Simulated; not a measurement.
Input file for the program: R-CCSD(T)/aug-cc-pVDZ on C3H10 (a complex), monomers drawn apart or pushed together.

Input:
```yaml
crystal:
  periodic: [false, false, false]
  atoms:
    - {symbol: C, position_ang: [-0.02753316, 0.02287696, 0.12921450]}
    - {symbol: H, position_ang: [-0.98491102, -0.49550397, 0.09257225]}
    - {symbol: H, position_ang: [0.26732431, 0.31149980, -0.87885060]}
    - {symbol: H, position_ang: [-0.11932324, 0.91197809, 0.75091302]}
    - {symbol: H, position_ang: [0.72671233, -0.63828296, 0.55382927]}
    - {symbol: C, position_ang: [-0.38165618, -0.66745601, 5.15323757]}
    - {symbol: C, position_ang: [0.44493483, 0.61489859, 5.12715879]}
    - {symbol: H, position_ang: [0.21525339, -1.51731827, 5.49082792]}
    - {symbol: H, position_ang: [-0.76874233, -0.90917715, 4.16187904]}
    - {symbol: H, position_ang: [-1.23518933, -0.57565928, 5.82812694]}
    - {symbol: H, position_ang: [0.83084252, 0.85914766, 6.11898945]}
    - {symbol: H, position_ang: [-0.15133041, 1.46433822, 4.78743813]}
    - {symbol: H, position_ang: [1.29921911, 0.52295701, 4.45376761]}
basis:
  gaussian:
    orbitals: aug-cc-pVDZ
magnetization: {spin_polarized: false}
correlation: {method: ccsd_t, electrons: outside_noble_gas}
scf: {lower_state_search: off}
```

Q: What total energy does the run end on?

A: -119.9932 hartree (reference determinant -119.4370, T1 diagnostic 0.007).

Q: How many basis functions does it have, and what does it roughly cost on one machine?

A: 159 functions; roughly 22 core-seconds.
